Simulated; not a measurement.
Input:

Input:
```yaml
crystal:
  periodic: [false, false, false]
  atoms:
    - {symbol: C, position_ang: [-0.69427104, 0.10168237, 0.09343098]}
    - {symbol: N, position_ang: [0.73374575, -0.08359398, -0.22798326]}
    - {symbol: H, position_ang: [-1.29485756, -0.61156913, -0.49039330]}
    - {symbol: H, position_ang: [-0.99717077, 1.12609643, -0.16945732]}
    - {symbol: H, position_ang: [-0.92169152, -0.05833282, 1.17075789]}
    - {symbol: H, position_ang: [0.98595737, -1.03212580, 0.11599858]}
    - {symbol: H, position_ang: [1.25716845, 0.55099498, 0.40839111]}
basis:
  gaussian:
    orbitals: def2-TZVPD
hamiltonian:
  xc: {name: wB97X}
total_charge: -1
magnetization: {spin_polarized: true, initial_magnetization: 1}
```

Problem. What final total energy does it print?

Solution. -95.79869 Eh (wB97X/def2-TZVPD). The basis has 119 functions. This is the doublet radical anion of methylamine. Methylamine does not bind an extra electron, which is held here only by the finite basis, so the energy belongs to this basis and not to a stable anion.
